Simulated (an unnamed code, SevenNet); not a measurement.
**Chalcopyrite AgInS2: bulk modulus by level of theory**

No measured value is used here.

| level (code) | value (GPa) | cell (Å³/atom) |
|---|---|---|
| SevenNet-0 | 49.7 | 25.36 |
| SevenNet-l3i5 | 53.4 | 25.29 |
| PBE (unnamed code) | 52.5 | 25.25 |
| PBEsol (unnamed code) | ? | 23.85 |
| r²SCAN (unnamed code) | 59.0 | 24.64 |

Task: Complete the blanks.

Result: 
- PBEsol (unnamed code), value (GPa): 63.4

SevenNet-0, SevenNet-l3i5, PBE, PBEsol, r²SCAN: the relaxation could not lower the start's symmetry, so the cell can be a saddle point above a distorted one. PBE, PBEsol, r²SCAN: the bulk modulus is −V dP/dV from two relaxed cells at ±2 % in volume. Each level is taken at its own relaxed cell. Cutoffs differ between the levels. The unnamed code's density-functional and Hartree–Fock values are scalar-relativistic unless marked +SOC, with PAW data made under PBE.

Machine-learned potentials (SevenNet-0, SevenNet-l3i5) are trained on DFT data: a solid inside that data is no test of them.
